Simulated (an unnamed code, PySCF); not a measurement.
Pair of molecules: H2O (SMILES O) (first 3 atoms) with CH4 (SMILES C); geometry from B3LYP-D3(BJ)/def2-TZVP, rigid monomers moved along the line of their centres of mass till H3···C4 is 3.16 Å.
(charge 0, multiplicity 1):
```xyz
8

O     -0.11786     0.47641    -0.54996
H      0.71182     0.02538    -0.36267
H     -0.44368     0.75883     0.31091
C     -0.00217    -0.18286     3.29756
H      1.00596     0.13114     3.02864
H     -0.66572     0.68200     3.29780
H     -0.36286    -0.92396     2.58546
H      0.01224    -0.61878     4.29513
```

Interaction energies are E(AB) − E(A) − E(B) at the monomers' geometry in the complex; basis-set methods are counterpoise corrected.

Correlated levels freeze the cores. CBS: X⁻³ extrapolation of the correlation energy, Hartree–Fock from the larger set.

Run with the unnamed code (Gaussian orbitals); PySCF for the dispersion terms. Values without a source in brackets are computed.

PBE/def2-TZVPPD gives -2.0 kJ/mol for the interaction energy.

### Question
Where do these levels fall relative to PBE: PBE-D3(BJ)/def2-TZVPPD, r2SCAN/def2-TZVPPD, B3LYP/def2-TZVPPD, wB97M-V/def2-TZVPPD, MP2/CBS(aug-cc-pVDZ, aug-cc-pVTZ), CCSD(T)/CBS(aug-cc-pVDZ, aug-cc-pVTZ).

### Answer
PBE-D3(BJ)/def2-TZVPPD -1.6; r2SCAN/def2-TZVPPD -0.5; B3LYP/def2-TZVPPD 1.7; wB97M-V/def2-TZVPPD -0.4; MP2/CBS(aug-cc-pVDZ, aug-cc-pVTZ) -0.4; CCSD(T)/CBS(aug-cc-pVDZ, aug-cc-pVTZ) -0.7 kJ/mol. 1 of 6 lie above PBE; the widest gap is to B3LYP/def2-TZVPPD.

The unnamed code is a first-principles code.
